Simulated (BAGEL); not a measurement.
# C2HClFO+ (SMILES [O+]#CC(F)Cl) at PBE0/cc-pVDZ (density fitting with qzvpp-jkfit)

Aim: the energy change on altering one bond length of C2HClFO+ at PBE0/cc-pVDZ (density fitting with qzvpp-jkfit), from 2 runs. 

The calculation is run with BAGEL 1.2.2.

1 further run of the same task is left out (set aside as unsound or not needed). Runs told in other sessions of the task aren't counted.

## Step 1: The structure to begin with

C2HClFO+ has 6 atoms, charge +1, and is taken as a singlet. As SMILES, `[O+]#CC(F)Cl`. The shape is that of a GFN2-xTB optimisation.

Bond lengths: O1–C2 1.116 Å, C2–C3 1.434 Å, C3–F4 1.318 Å, C3–Cl5 1.862 Å, C3–H6 1.107 Å. Angles: O1–C2–C3 178.1°, C2–C3–F4 116.3°, C2–C3–Cl5 86.6°, F4–C3–Cl5 113.1°, C2–C3–H6 116.5°, F4–C3–H6 110.6°, Cl5–C3–H6 111.8°.

## Step 2: A single-point energy at PBE0/cc-pVDZ (density fitting with qzvpp-jkfit)

job.json reads:

```json
{ "bagel": [

{
  "title": "molecule",
  "basis": "cc-pvdz.json",
  "df_basis": "qzvpp-jkfit",
  "angstrom": "true",
  "geometry": [
    { "atom": "O", "xyz": [       1.385050,      -0.720780,       1.330660 ] },
    { "atom": "C", "xyz": [       0.560810,      -0.402670,       0.648600 ] },
    { "atom": "C", "xyz": [      -0.474190,       0.045930,      -0.237080 ] },
    { "atom": "F", "xyz": [      -0.795630,      -0.771000,      -1.220490 ] },
    { "atom": "Cl", "xyz": [       0.707750,       1.386410,      -0.759620 ] },
    { "atom": "H", "xyz": [      -1.383790,       0.462100,       0.237930 ] }
  ]
},

{ "title": "ks", "xc_func": "pbe0", "charge": 1 },

{ "title": "print", "file": "orbitals.molden", "orbitals": "true" }

]}
```

The basis set cc-pVDZ is read from a file made from the Basis Set Exchange's data (not shown).

Started as:

```sh
BAGEL_NUM_THREADS=1 BAGEL job.json > job.out
```

The program printed:

```text
* using 1 threads per process

  ===============================================================
  ===============================================================

  *** Geometry ***

  { "atom" : "O", "xyz" : [      2.617365,     -1.362077,      2.514583 ] },
  { "atom" : "C", "xyz" : [      1.059777,     -0.760936,      1.225676 ] },
  { "atom" : "C", "xyz" : [     -0.896089,      0.086795,     -0.448016 ] },
  { "atom" : "F", "xyz" : [     -1.503523,     -1.456979,     -2.306392 ] },
  { "atom" : "Cl", "xyz" : [      1.337454,      2.619935,     -1.435474 ] },
  { "atom" : "H", "xyz" : [     -2.614984,      0.873242,      0.449623 ] },

  Number of auxiliary basis functions:      450

  Since a DF basis is specified, we compute 2- and 3-index integrals:
    o Being stored without compression. Storage requirement is 0.022 GB

  Number of basis functions:       79
  Number of electrons      :       47

    * METHOD: MOLECULE                             0.32

  *** Kohn-Sham DFT ***

    * Removing 10849 points whose weight is below 1.00e-10
    * Grid points: 78587

  === Nuclear Repulsion ===
   209.5053795870

       - DIIS with orbital gradients will be used.

  === KS iteration (pbe0 / cc-pvdz.json) ===
      0       -680.85259018          0.12676931           0.41
      1       -604.27115965          0.31396493           0.40
      2       -656.92692774          0.18329917           0.40
      3       -665.28242689          0.16757923           0.40
      4       -707.25617487          0.07470021           0.40
      5       -708.85544778          0.06717043           0.40
      6       -711.04800891          0.02270135           0.43
      7       -711.05129674          0.02116647           0.42
      8       -711.29661336          0.00288275           0.41
      9       -711.29882530          0.00182800           0.41
     10       -711.30052043          0.00080151           0.40
     11       -711.30087765          0.00012471           0.40
     12       -711.30088451          0.00003266           0.40
     13       -711.30088450          0.00003633           0.40
     14       -711.30088511          0.00000598           0.41
     15       -711.30088513          0.00000457           0.40
     16       -711.30088514          0.00000118           0.40
     17       -711.30088514          0.00000072           0.41
     18       -711.30088514          0.00000013           0.42
     19       -711.30088514          0.00000007           0.42
     20       -711.30088514          0.00000006           0.41
     21       -711.30088514          0.00000002           0.40
     22       -711.30088514          0.00000001           0.40
    * SCF iteration converged.

    * Permanent dipole moment:
           (    0.452263,     0.233798,    -0.992813) a.u.

    * METHOD: KS                                   9.94

    * METHOD: PRINT                                0.02

  ===============================================================
```

Run time: 11 s. Hardware: 1 thread of Arm Neoverse N1, shared host; peak memory 0.32 GiB.

## Step 3: The distorted shape

job.json reads:

```json
{ "bagel": [

{
  "title": "molecule",
  "basis": "cc-pvdz.json",
  "df_basis": "qzvpp-jkfit",
  "angstrom": "true",
  "geometry": [
    { "atom": "O", "xyz": [    2.213022,   -1.079648,    2.039180 ] },
    { "atom": "C", "xyz": [    1.388782,   -0.761538,    1.357120 ] },
    { "atom": "C", "xyz": [   -0.474190,    0.045930,   -0.237080 ] },
    { "atom": "F", "xyz": [   -0.795630,   -0.771000,   -1.220490 ] },
    { "atom": "Cl", "xyz": [    0.707750,    1.386410,   -0.759620 ] },
    { "atom": "H", "xyz": [   -1.383790,    0.462100,    0.237930 ] }
  ]
},
{ "title": "ks", "xc_func": "pbe0", "charge": 1 },
{ "title": "print", "file": "orbitals.molden", "orbitals": "true" }

]}
```

The basis set cc-pVDZ is read from a file made from the Basis Set Exchange's data (not shown).

Started as:

```sh
BAGEL_NUM_THREADS=1 BAGEL job.json > job.out
```

The program printed:

```text
* using 1 threads per process

  ===============================================================
  ===============================================================

  *** Geometry ***

  { "atom" : "O", "xyz" : [      4.182005,     -2.040239,      3.853492 ] },
  { "atom" : "C", "xyz" : [      2.624418,     -1.439098,      2.564585 ] },
  { "atom" : "C", "xyz" : [     -0.896089,      0.086795,     -0.448016 ] },
  { "atom" : "F", "xyz" : [     -1.503523,     -1.456979,     -2.306392 ] },
  { "atom" : "Cl", "xyz" : [      1.337454,      2.619935,     -1.435474 ] },
  { "atom" : "H", "xyz" : [     -2.614984,      0.873242,      0.449623 ] },

  Number of auxiliary basis functions:      450

  Since a DF basis is specified, we compute 2- and 3-index integrals:
    o Being stored without compression. Storage requirement is 0.022 GB

  Number of basis functions:       79
  Number of electrons      :       47

    * METHOD: MOLECULE                             0.31

  *** Kohn-Sham DFT ***

    * Removing 9290 points whose weight is below 1.00e-10
    * Grid points: 80146

  === Nuclear Repulsion ===
   181.1985800439

       - DIIS with orbital gradients will be used.

  === KS iteration (pbe0 / cc-pvdz.json) ===
      0       -668.45052236          0.10092463           0.41
      1       -579.51597000          0.16536944           0.40
      2       -607.17133677          0.16956719           0.41
      3       -674.96547916          0.10091512           0.42
      4       -663.89049367          0.15652462           0.41
      5       -695.71078958          0.10067476           0.41
      6       -705.27487858          0.09835582           0.40
      7       -696.39931263          0.09013242           0.40
      8       -707.94595988          0.06196160           0.41
      9       -681.51635922          0.19738732           0.43
     10       -695.20392267          0.09247718           0.42
     11       -710.61411404          0.02897665           0.41
     12       -710.93300802          0.02384313           0.41
     13       -711.18946722          0.00778746           0.42
     14       -711.23106066          0.00280083           0.41
     15       -711.23448593          0.00212472           0.39
     16       -711.23662401          0.00028825           0.40
     17       -711.23669517          0.00008690           0.40
     18       -711.23670280          0.00001573           0.40
     19       -711.23670301          0.00000790           0.40
     20       -711.23670304          0.00000541           0.40
     21       -711.23670305          0.00000287           0.40
     22       -711.23670306          0.00000281           0.41
     23       -711.23670306          0.00000050           0.41
     24       -711.23670306          0.00000048           0.41
     25       -711.23670306          0.00000008           0.41
     26       -711.23670306          0.00000006           0.40
     27       -711.23670306          0.00000005           0.40
     28       -711.23670306          0.00000002           0.42
     29       -711.23670306          0.00000002           0.40
     30       -711.23670306          0.00000000           0.40
    * SCF iteration converged.

    * Permanent dipole moment:
           (    1.008480,    -0.087166,    -0.273022) a.u.

    * METHOD: KS                                  13.25

    * METHOD: PRINT                                0.02

  ===============================================================
```

Run time: 14 s. Hardware: 1 thread of Arm Neoverse N1, shared host; peak memory 0.33 GiB.

## Step 4: Outcome

At PBE0/cc-pVDZ (density fitting with qzvpp-jkfit):

| quantity | value |
| --- | --- |
| first shape: total energy | -711.30089 Eh |
| first shape: HOMO energy | -15.80 eV |
| first shape: LUMO energy | -9.36 eV |
| first shape: HOMO–LUMO gap | 6.44 eV |
| distorted shape: total energy | -711.23670 Eh |
| distorted shape: HOMO energy | -15.77 eV |
| distorted shape: LUMO energy | -11.40 eV |
| distorted shape: HOMO–LUMO gap | 4.36 eV |
| energy change with the C2–C3 bond stretched from 1.434 to 2.582 Å | 1.746 eV |

**Reading.** With the C2–C3 bond stretched from 1.434 to 2.582 Å the energy rises by 1.75 eV (40 kcal/mol). The first shape isn't relaxed at this level, so the change isn't measured from a minimum.
